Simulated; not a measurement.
Input (CCSD(T)/aug-cc-pVDZ):

Input:
```yaml
crystal:
  periodic: [false, false, false]
  atoms:
    - {symbol: C, position_ang: [-0.04566875, -0.39730660, 0.75842068]}
    - {symbol: N, position_ang: [-0.06068296, 0.82151507, 0.08928388]}
    - {symbol: C, position_ang: [-0.09709549, -0.43786549, -0.70192434]}
    - {symbol: H, position_ang: [0.80979662, 1.34633935, 0.06235923]}
    - {symbol: H, position_ang: [-1.03269690, -0.61561274, -1.21833865]}
    - {symbol: H, position_ang: [0.71084104, -0.74816657, 1.44822405]}
    - {symbol: H, position_ang: [0.79342538, -0.72213289, -1.25620991]}
basis:
  gaussian:
    orbitals: aug-cc-pVDZ
magnetization: {spin_polarized: true, initial_magnetization: 1}
correlation: {method: ccsd_t, electrons: outside_noble_gas}
output: {forces: true}
```

End of the output:

```
integrals: 0.25 GiB planned
1042 factors; integrals over basis functions are off by at most 6.5e-4 eV
mean field: 0.33 GiB planned
mean field evaluation 1: about -3600.7699 eV, gradient 2.1e1 eV
mean field evaluation 2: about -3600.7814 eV, gradient 2.1e1 eV
mean field evaluation 4: about -3603.2287 eV, gradient 3.0e0 eV
mean field evaluation 8: about -3603.3268 eV, gradient 2.7e-1 eV
mean field evaluation 16: about -3602.7619 eV, gradient 9.6e0 eV
mean field -3603.32926816 eV, -132.4199081807 hartree, gradient 2.6e-6 eV, S^2 0.760614; 0 other end points of the search recorded, 0 dependent functions left out
3 core orbitals not correlated
reference -3603.32926816 eV, -132.4199081807 hartree; 9, 8 occupied and 93, 94 virtual orbitals, 1042 factors
densities: 1.56 GiB planned
second order -11.83561044 eV of doubles, -0.00000000 eV of singles
coupled cluster: 0.95 GiB planned
cycle   1  -12.25707002 eV  change   -4.2e-1 eV  update   8.2e-2
cycle   2  -12.60089779 eV  change   -3.4e-1 eV  update   2.6e-2
cycle   3  -12.68437760 eV  change   -8.3e-2 eV  update   1.7e-2
cycle   4  -12.68457589 eV  change   -2.0e-4 eV  update   7.9e-3
cycle   5  -12.68612210 eV  change   -1.5e-3 eV  update   4.3e-3
cycle   6  -12.68698374 eV  change   -8.6e-4 eV  update   1.8e-3
cycle   7  -12.68675949 eV  change    2.2e-4 eV  update   6.5e-4
cycle   8  -12.68694765 eV  change   -1.9e-4 eV  update   3.1e-4
cycle   9  -12.68697712 eV  change   -2.9e-5 eV  update   1.1e-4
cycle  10  -12.68692779 eV  change    4.9e-5 eV  update   4.7e-5
cycle  11  -12.68696065 eV  change   -3.3e-5 eV  update   2.2e-5
cycle  12  -12.68696391 eV  change   -3.3e-6 eV  update   9.7e-6
cycle  13  -12.68696686 eV  change   -2.9e-6 eV  update   4.6e-6
cycle  14  -12.68696741 eV  change   -5.5e-7 eV  update   1.9e-6
perturbative correction -0.46599448 eV, -0.0171249811 hartree
the calculation of the forces begins
mean field evaluation 32: about -3603.3168 eV, gradient 1.4e-1 eV
Total energy: -3616.48223005 eV, -132.9032706147 hartree
Atom 0 at    -0.045669    -0.397307     0.758421 Å, force    -0.294274    -0.662824     0.945877 eV/Å
Atom 1 at    -0.060683     0.821515     0.089284 Å, force    -0.439233     1.156801    -0.212980 eV/Å
Atom 2 at    -0.097095    -0.437865    -0.701924 Å, force     0.025669    -0.281496    -0.607863 eV/Å
Atom 3 at     0.809797     1.346339     0.062359 Å, force     0.352858     0.105683    -0.009087 eV/Å
Atom 4 at    -1.032697    -0.615613    -1.218339 Å, force    -0.401839    -0.042276    -0.194993 eV/Å
Atom 5 at     0.710841    -0.748167     1.448224 Å, force     0.362715    -0.164293     0.291753 eV/Å
Atom 6 at     0.793425    -0.722133    -1.256210 Å, force     0.394105    -0.111595    -0.212706 eV/Å
Dipole moment:     0.386300    -0.069810    -0.118107 e Å
```

It need not be the lowest isomer of its formula.
